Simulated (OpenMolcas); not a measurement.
# A workflow on AlH (SMILES [AlH])

Wanted: the energy (UHF/6-311G), then the energy (CASSCF(2,2)/6-311G), then the energy (CASPT2(2,2)/6-311G), then a single-point energy (SC-NEVPT2(2,2)/6-311G), then the energy (MRCI(2,2)/6-311G) of AlH. 

The calculation is run with OpenMolcas 26.06.

### Step 1. The structure to begin with

AlH has 2 atoms, charge 0, and is taken as a singlet. SMILES: `[AlH]`. The Al1–H2 distance was set to 3.330 Å, away from the relaxed value.

### Step 2. A single-point energy at UHF/6-311G (run 1)

step1.input

```
* AlH Hartree-Fock
>>> EXPORT MOLCAS_PRINT=2

&GATEWAY
 BasLib=$CurrDir
 Coord
 2
 angstrom
 Al       0.000000       0.000000      -1.690390
 H        0.000000       0.000000       1.639110
 Basis=6-311G
 Group=NoSym

&SEWARD

&SCF
 UHF
 Scramble=0.25
 PrOrbitals=1 1
```

The basis set 6-311G is read from a file made from the Basis Set Exchange's data (not shown).

Launch:

```
$ export MOLCAS_MEM=1860
$ pymolcas step1.input > step1.log
```

Log:

```text
--- Start Module: gateway ---
[...]
--- Stop Module: gateway /rc=_RC_ALL_IS_WELL_ ---
--- Start Module: seward ---
[...]
      Basis functions           24
--- Stop Module: seward /rc=_RC_ALL_IS_WELL_ ---
--- Start Module: scf ---
[...]
       Convergence after  28 Iterations
[...]
::    Total SCF energy                               -242.3745300340
[...]
      Total spin, S                                     0.5571580500
[...]
      Total electronic charge=   14.000000
      Total            charge=   -0.000000
[...]
      Dipole Moment (debye):
      Origin of the operator (angstrom)=    0.0000    0.0000   -1.5705
                   X=  3.0014E-06               Y= -1.3697E-05               Z= -9.3954E-01           Total=  9.3954E-01
      Quadrupole Moment (debye*angstrom):
[...]
--- Stop Module: scf /rc=_RC_ALL_IS_WELL_ ---
[...]
```

Run time: 2.1 s. Hardware: 1 thread of Arm Neoverse V1, shared host; peak memory 0.37 GiB.

### Step 3. The energy at CASSCF(2,2)/6-311G (run 2)

step2.input

```
&GATEWAY
  BasLib = $CurrDir
  Coord
  2
  angstrom
  Al       0.000000       0.000000      -1.690390
  H        0.000000       0.000000       1.639110
  Basis = 6-311G
  Group = NoSym

&SEWARD

&RASSCF
  FileOrb = $CurrDir/step1.UnaOrb
  Spin = 1
  Nactel = 2 0 0
  Inactive = 6
  Ras2 = 2
  OrbListing = Nothing
  OrbAppear = Compact
```

The basis set 6-311G is read from a file made from the Basis Set Exchange's data (not shown).

Launch:

```
$ export MOLCAS_MEM=1860
$ pymolcas step2.input > step2.log
```

Log:

```text
--- Start Module: gateway ---
[...]
--- Stop Module: gateway /rc=_RC_ALL_IS_WELL_ ---
--- Start Module: seward ---
[...]
      Basis functions           24
--- Stop Module: seward /rc=_RC_ALL_IS_WELL_ ---
--- Start Module: rasscf ---
[...]
      Number of active orbitals                  2
[...]
      Spin quantum number                      0.0
[...]
      Active orbitals                            2
[...]
      Number of CSFs                             3
[...]
      Number of root(s) required                 1
[...]
      Convergence after 11 iterations
[...]
      printout of CI-coefficients larger than  0.05 for root  1
      energy=    -242.387593
      conf/sym  11     Coeff  Weight
             1  20  -0.91097 0.82987
             3  02   0.41247 0.17013
      Natural orbitals and occupation numbers for root  1
      sym 1:   1.659743   0.340257
      ************************************************************************************************************************
      *                                                    Final results                                                     *
[...]
::    RASSCF root number  1 Total energy:   -242.38759345
[...]
      Total electronic charge=   14.000000
      Total            charge=   -0.000000
[...]
      Dipole Moment (debye):
      Origin of the operator (angstrom)=    0.0000    0.0000   -1.5705
                   X= -3.7799E-07               Y=  2.0003E-06               Z= -2.4645E+00           Total=  2.4645E+00
      Quadrupole Moment (debye*angstrom):
[...]
--- Stop Module: rasscf /rc=_RC_ALL_IS_WELL_ ---
[...]
```

Wall time 1.8 s (1 thread of Arm Neoverse V1, shared host); peak memory 0.37 GiB.

### Step 4. A single-point energy at CASPT2(2,2)/6-311G (run 3)

step3.inp

```
>>> EXPORT MOLCAS_PRINT=2

&GATEWAY
  BASLIB = $CurrDir
  COORD
  2
  angstrom
  Al       0.000000       0.000000      -1.690390
  H        0.000000       0.000000       1.639110
  BASIS = 6-311G
  GROUP = NoSym

&SEWARD

&RASSCF
  FILEORB = $CurrDir/step2.RasOrb
  SPIN = 1
  NACTEL = 2 0 0
  INACTIVE = 6
  RAS2 = 2
  ORBLISTING = Nothing
  ORBAPPEAR = Compact

&CASPT2
  IMAGINARY = 0.1
  FROZEN = 5
```

The basis set 6-311G is read from a file made from the Basis Set Exchange's data (not shown).

Launch:

```
$ export MOLCAS_MEM=1860
$ pymolcas step3.inp > step3.log
```

Log:

```text
--- Start Module: gateway ---
[...]
--- Stop Module: gateway /rc=_RC_ALL_IS_WELL_ ---
[...]
      Basis functions           24
[...]
--- Start Module: rasscf ---
[...]
      Number of active orbitals                  2
[...]
      Spin quantum number                      0.0
[...]
      Active orbitals                            2
[...]
      Number of CSFs                             3
[...]
      Number of root(s) required                 1
[...]
      Convergence after  4 iterations
[...]
      printout of CI-coefficients larger than  0.05 for root  1
      energy=    -242.387593
      conf/sym  11     Coeff  Weight
             1  20  -0.91098 0.82988
             3  02   0.41246 0.17012
      Natural orbitals and occupation numbers for root  1
      sym 1:   1.659753   0.340247
      ************************************************************************************************************************
      *                                                    Final results                                                     *
[...]
::    RASSCF root number  1 Total energy:   -242.38759345
[...]
      Total electronic charge=   14.000000
      Total            charge=   -0.000000
[...]
      Dipole Moment (debye):
      Origin of the operator (angstrom)=    0.0000    0.0000   -1.5705
                   X= -2.6311E-07               Y=  1.2149E-06               Z= -2.4647E+00           Total=  2.4647E+00
      Quadrupole Moment (debye*angstrom):
[...]
--- Stop Module: rasscf /rc=_RC_ALL_IS_WELL_ ---
--- Start Module: caspt2 ---
[...]
      E2 (Variational):          -0.0201943107
      Total energy:            -242.4077877635
[...]
      Reference weight:           0.98207
[...]
::    CASPT2 Root  1     Total energy:   -242.40778776
[...]
--- Stop Module: caspt2 /rc=_RC_ALL_IS_WELL_ ---
[...]
```

Wall time 1.6 s (1 thread of Arm Neoverse V1, shared host); peak memory 0.37 GiB.

### Step 5. A single-point energy at SC-NEVPT2(2,2)/6-311G (run 4)

step4.inp

```
* AlH NEVPT2
>>> EXPORT MOLCAS_PRINT=2
&GATEWAY
BasLib = $CurrDir
Coord
2
angstrom
Al       0.000000       0.000000      -1.690390
H        0.000000       0.000000       1.639110
Basis = 6-311G
Group = NoSym
&SEWARD
&RASSCF
FileOrb = $CurrDir/step2.RasOrb
Spin = 1
Nactel = 2 0 0
Inactive = 6
Ras2 = 2
OrbListing = Nothing
OrbAppear = Compact
&CASPT2
SC-NEVPT2
Frozen = 5
```

The basis set 6-311G is read from a file made from the Basis Set Exchange's data (not shown).

Launch:

```
$ export MOLCAS_MEM=1860
$ pymolcas step4.inp > step4.log
```

Log:

```text
--- Start Module: gateway ---
[...]
--- Stop Module: gateway /rc=_RC_ALL_IS_WELL_ ---
[...]
      Basis functions           24
[...]
--- Start Module: rasscf ---
[...]
      Number of active orbitals                  2
[...]
      Spin quantum number                      0.0
[...]
      Active orbitals                            2
[...]
      Number of CSFs                             3
[...]
      Number of root(s) required                 1
[...]
      Convergence after  4 iterations
[...]
      printout of CI-coefficients larger than  0.05 for root  1
      energy=    -242.387593
      conf/sym  11     Coeff  Weight
             1  20  -0.91098 0.82988
             3  02   0.41246 0.17012
      Natural orbitals and occupation numbers for root  1
      sym 1:   1.659753   0.340247
      ************************************************************************************************************************
      *                                                    Final results                                                     *
[...]
::    RASSCF root number  1 Total energy:   -242.38759345
[...]
      Total electronic charge=   14.000000
      Total            charge=   -0.000000
[...]
      Dipole Moment (debye):
      Origin of the operator (angstrom)=    0.0000    0.0000   -1.5705
                   X= -2.6311E-07               Y=  1.2149E-06               Z= -2.4647E+00           Total=  2.4647E+00
      Quadrupole Moment (debye*angstrom):
[...]
--- Stop Module: rasscf /rc=_RC_ALL_IS_WELL_ ---
--- Start Module: caspt2 ---
[...]
      E2 (Variational):          -0.0197714496
[...]
      E2 (Variational):          -0.0197590565
      Total energy:            -242.4073525093
[...]
      Reference weight:           0.98261
[...]
::    SC-NEVPT2 Root  1     Total energy:   -242.40735251
[...]
--- Stop Module: caspt2 /rc=_RC_ALL_IS_WELL_ ---
[...]
```

Wall time 1.7 s (1 thread of Arm Neoverse V1, shared host); peak memory 0.37 GiB.

### Step 6. A single-point energy at MRCI(2,2)/6-311G (run 5)

step5.inp

```
&GATEWAY
BASLIB=$CurrDir
COORD
2
angstrom
Al       0.000000       0.000000      -1.690390
H        0.000000       0.000000       1.639110
BASIS=6-311G
GROUP=NoSym
&SEWARD
&RASSCF
FILEORB=$CurrDir/step2.RasOrb
SPIN=1
NACTEL=2 0 0
INACTIVE=6
RAS2=2
ORBLISTING=Nothing
ORBAPPEAR=Compact
&MOTRA
LUMORB
FROZEN=5
&GUGA
ELECTRONS=4
SPIN=1
INACTIVE=1
ACTIVE=2
CIALL=1
&MRCI
SDCI
```

The basis set 6-311G is read from a file made from the Basis Set Exchange's data (not shown).

Launch:

```
$ export MOLCAS_MEM=1860
$ pymolcas step5.inp > step5.log
```

Log:

```text
--- Start Module: gateway ---
[...]
--- Stop Module: gateway /rc=_RC_ALL_IS_WELL_ ---
[...]
      Basis functions           24
[...]
      Number of active orbitals                  2
[...]
      Spin quantum number                      0.0
[...]
      Active orbitals                            2
[...]
      Number of CSFs                             3
[...]
      Number of root(s) required                 1
[...]
      Convergence after  4 iterations
[...]
      printout of CI-coefficients larger than  0.05 for root  1
      energy=    -242.387593
      conf/sym  11     Coeff  Weight
             1  20  -0.91098 0.82988
             3  02   0.41246 0.17012
      Natural orbitals and occupation numbers for root  1
      sym 1:   1.659753   0.340247
      ************************************************************************************************************************
      *                                                    Final results                                                     *
[...]
::    RASSCF root number  1 Total energy:   -242.38759345
[...]
      Dipole Moment (debye):
      Origin of the operator (angstrom)=    0.0000    0.0000   -1.5705
                   X= -2.6311E-07               Y=  1.2149E-06               Z= -2.4647E+00           Total=  2.4647E+00
      Quadrupole Moment (debye*angstrom):
[...]
--- Start Module: guga ---
[...]
--- Stop Module: guga /rc=_RC_ALL_IS_WELL_ ---
[...]
       (But an ACPF correction will be computed)
       USE THE DEFAULT ACPF G-VALUE GFAC=  0.50000000000000000
[...]
                      CI ENERGY:  -242.42053085
[...]
                ACPF CORRECTION:    -0.00087241
[...]
      Total electronic charge=   14.000000
      Total            charge=    0.000000
[...]
     ACPF CORRECTION:     -0.00087241
[...]
  CI State   1     Total energy:   -242.42053085     QDav:     -0.00179228     QACPF:     -0.00087241
[...]
```

It took 1.7 s on 1 thread of Arm Neoverse V1, shared host; peak memory 0.37 GiB.

### Step 7. What came out

| quantity | value |
| --- | --- |
| run 1, UHF/6-311G: total energy | -242.37453 Eh |
| run 1, UHF/6-311G: dipole moment | 0.94 D |
| run 1, UHF/6-311G: HOMO energy | -5.86 eV |
| run 1, UHF/6-311G: LUMO energy | 0.30 eV |
| run 1, UHF/6-311G: HOMO–LUMO gap | 6.16 eV |
| run 1, UHF/6-311G: ⟨S²⟩ | 0.868 |
| run 2, CASSCF(2,2)/6-311G: total energy | -242.38759 Eh |
| run 2, CASSCF(2,2)/6-311G: dipole moment (CASSCF density) | 2.46 D |
| run 3, CASPT2(2,2)/6-311G: total energy | -242.40779 Eh |
| run 3, CASPT2(2,2)/6-311G: dipole moment (CASSCF density) | 2.46 D |
| run 4, SC-NEVPT2(2,2)/6-311G: total energy | -242.40735 Eh |
| run 4, SC-NEVPT2(2,2)/6-311G: dipole moment (CASSCF density) | 2.46 D |
| run 5, MRCI(2,2)/6-311G: total energy | -242.42053 Eh |
| run 5, MRCI(2,2)/6-311G: dipole moment (CASSCF density) | 2.46 D |

In words: ⟨S²⟩ (run 1, UHF/6-311G) is 0.87 where a pure singlet has 0.00: the reference is spin-contaminated.
